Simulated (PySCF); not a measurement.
C₂H₄N, charge +2, quartet, at a GFN2-xTB geometry of the parent state (a state made from the parent by changing its charge; the spin is typed, not shown lowest).

PySCF was given this input:
```python
from pyscf import gto, scf, dft

mol = gto.M(
    atom='''
C     0.003341    0.001255   -1.237556
C    -0.000401   -0.000151    0.148583
N    -0.003502   -0.001315    1.296926
H     0.008400    1.030122   -1.613517
H     0.893030   -0.516106   -1.612697
H    -0.888352   -0.509103   -1.617500
H    -0.006208   -0.002332    2.299072
''',
    basis='6-31g',
    charge=2,
    spin=3,
    verbose=4,
)

mf = dft.UKS(mol)
mf.xc = 'camb3lyp'
mf.kernel()
mf.analyze()
```

### Question
What does this run give for the nuclear repulsion energy, HOMO energy, <S^2>?

### Answer

```
Item                          Result
------------------------  ----------
nuclear repulsion energy  66.1817 Eh
HOMO energy                -19.87 eV
<S^2>                          3.778
```

These values belong to the state on which the SCF converged, which isn't shown to be the lowest.
